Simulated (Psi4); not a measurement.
# C2HClF (SMILES [H]/[C]=C(\F)Cl) at UB3LYP/def2-TZVP (sweep point 3)

Aim: the vertical ionisation energy of C2HClF at UB3LYP/def2-TZVP (sweep point 3), from 2 runs. 

The calculation is run with Psi4 1.11.

### 1 The molecule

The species is C2HClF (5 atoms), meant as a doublet with charge 0. As SMILES, `[H]/[C]=C(\F)Cl`. Geometry: relaxed at GFN2-xTB.

Bond lengths: C1–C2 1.280 Å, C2–F3 1.352 Å, C2–Cl4 1.746 Å, C1–H5 1.055 Å. Angles: C1–C2–F3 127.0°, C1–C2–Cl4 123.0°, F3–C2–Cl4 110.1°, C2–C1–H5 156.5°.

### 2 A single-point energy at UB3LYP/def2-TZVP (sweep point 3)

job.dat reads:

```
memory 1.6 GB

molecule {
  0 2
  C      1.42022367     0.40158570     0.94533549
  C     -0.53496257    -0.17134147    -0.35959598
  F     -2.39908290     1.40743022    -1.10881570
  Cl    -1.14095994    -3.22982541    -1.43681546
  H      2.65478175     1.59215095     1.95991055
  units bohr
  symmetry c1
}

set basis def2-TZVP
set reference uks
set puream true
set scf_type pk
set dft_radial_points 99
set dft_spherical_points 590
set maxiter 150

e_tot, wfn = energy("b3lyp", return_wfn=True)
print_variables()
```

On the command line:

```sh
$ psi4 -n 1 job.dat job.out
```

job.out:

```text
[...]
  Running in c1 symmetry.
[...]
  Nuclear repulsion =  139.407243791438844
[...]
  Multiplicity = 2
[...]
  Nalpha       = 20
  Nbeta        = 19
[...]
    Number of basis functions: 136
[...]
   @UKS iter   1:  -636.44625700590802    3.45903e-02   6.20141e-03 ADIIS/DIIS
[...]
   @UKS iter  12:  -636.83456390988079   -1.31001e-07   4.85807e-07 DIIS
[...]
   @S^2 Observed:                7.581504342E-01
[...]
    Orbital Energies [Eh]
    ---------------------
    Alpha Occupied:
       1A   -101.551562     2A    -24.723055     3A    -10.330330
       4A    -10.224651     5A     -9.483359     6A     -7.245607
       7A     -7.236285     8A     -7.235875     9A     -1.256369
      10A     -0.893889    11A     -0.786556    12A     -0.621436
      13A     -0.558141    14A     -0.525349    15A     -0.498727
      16A     -0.423418    17A     -0.372445    18A     -0.351335
      19A     -0.291359    20A     -0.279756
    Alpha Virtual:
      21A     -0.013566    22A      0.009555    23A      0.066630
      24A      0.083055    25A      0.159086    26A      0.179643
[...]
  @UKS Final Energy:  -636.83456390988079
   => Energetics <=
    Nuclear Repulsion Energy =            139.4072437914388445
    One-Electron Energy =               -1154.3596982026328988
    Two-Electron Energy =                 418.3677333571024519
    DFT Exchange-Correlation Energy =     -40.2498428557892112
    Empirical Dispersion Energy =           0.0000000000000000
    VV10 Nonlocal Energy =                  0.0000000000000000
    Total Energy =                       -636.8345639098807851
[...]
 Multipole Moments:
 ------------------------------------------------------------------------------------
     Multipole            Electronic (a.u.)      Nuclear  (a.u.)        Total (a.u.)
 ------------------------------------------------------------------------------------
 L = 1.  Multiply by 2.5417464519 to convert [e a0] to [Debye]
 Dipole X            :         -2.1595356            2.6217606            0.4622250
 Dipole Y            :         -0.9646921            1.1466603            0.1819682
 Dipole Z            :         -1.5184787            1.8372082            0.3187295
 Magnitude           :                                                    0.5902143
[...]
```

Run time: 32 s. Hardware: 1 thread of Intel Xeon Platinum 8488C (Sapphire Rapids), shared host; peak memory 1 GiB.

### 3 The singlet cation

c2hclf.inp reads:

```
memory 1600 mb

molecule geom {
  1 1
  C      1.42022367     0.40158570     0.94533549
  C     -0.53496257    -0.17134147    -0.35959598
  F     -2.39908290     1.40743022    -1.10881570
  Cl    -1.14095994    -3.22982541    -1.43681546
  H      2.65478175     1.59215095     1.95991055
  units au
  symmetry c1
}

set basis def2-TZVP
set puream true
set scf_type pk
set dft_radial_points 99
set dft_spherical_points 590

energy('b3lyp')
```

On the command line:

```sh
$ psi4 c2hclf.inp c2hclf.out -n 1
```

c2hclf.out:

```text
[...]
  Running in c1 symmetry.
[...]
  Nuclear repulsion =  139.407243791438844
[...]
  Multiplicity = 1
[...]
  Nalpha       = 19
  Nbeta        = 19
[...]
    Number of basis functions: 136
[...]
   @RKS iter   1:  -636.11768734216810    3.63160e-01   5.66747e-03 ADIIS/DIIS
[...]
   @RKS iter  10:  -636.45470377675917   -1.90876e-08   3.66878e-07 DIIS
[...]
    Orbital Energies [Eh]
    ---------------------
    Doubly Occupied:
       1A   -101.824323     2A    -24.986027     3A    -10.619663
       4A    -10.584333     5A     -9.752533     6A     -7.515579
       7A     -7.505858     8A     -7.504003     9A     -1.507893
      10A     -1.160912    11A     -1.068752    12A     -0.883409
      13A     -0.836685    14A     -0.777419    15A     -0.751507
      16A     -0.674084    17A     -0.627575    18A     -0.594278
      19A     -0.562523
[...]
  @RKS Final Energy:  -636.45470377675917
   => Energetics <=
    Nuclear Repulsion Energy =            139.4072437914388445
    One-Electron Energy =               -1143.7312759675460256
    Two-Electron Energy =                 407.8104403659358468
    DFT Exchange-Correlation Energy =     -39.9411119665878402
    Empirical Dispersion Energy =           0.0000000000000000
    VV10 Nonlocal Energy =                  0.0000000000000000
    Total Energy =                       -636.4547037767591746
[...]
 Multipole Moments:
 ------------------------------------------------------------------------------------
     Multipole            Electronic (a.u.)      Nuclear  (a.u.)        Total (a.u.)
 ------------------------------------------------------------------------------------
 L = 1.  Multiply by 2.5417464519 to convert [e a0] to [Debye]
 Dipole X            :         -1.0892588            2.6217606            1.5325018
 Dipole Y            :         -0.6128617            1.1466603            0.5337986
 Dipole Z            :         -0.7952422            1.8372082            1.0419659
 Magnitude           :                                                    1.9285217
[...]
```

Wall time 19 s (1 thread of Intel Xeon Platinum 8488C (Sapphire Rapids), shared host); peak memory 0.99 GiB.

### 4 Outcome

Level: UB3LYP/def2-TZVP (sweep point 3).

| quantity | value |
| --- | --- |
| doublet C2HClF: total energy | -636.83456 Eh |
| doublet C2HClF: dipole moment | 1.50 D |
| doublet C2HClF: HOMO energy (highest over α and β) | -7.61 eV |
| doublet C2HClF: LUMO energy (lowest over α and β) | -3.51 eV |
| doublet C2HClF: ⟨S²⟩ | 0.758 |
| singlet cation: total energy | -636.45470 Eh |
| singlet cation: HOMO energy | -15.31 eV |
| singlet cation: LUMO energy | -12.88 eV |
| singlet cation: HOMO–LUMO gap | 2.43 eV |
| vertical ionisation energy (to the singlet cation) | 10.337 eV |

In words: The vertical ionisation energy comes to 10.34 eV (238 kcal/mol). Only the singlet of the ionised species was computed; a triplet could lie lower.
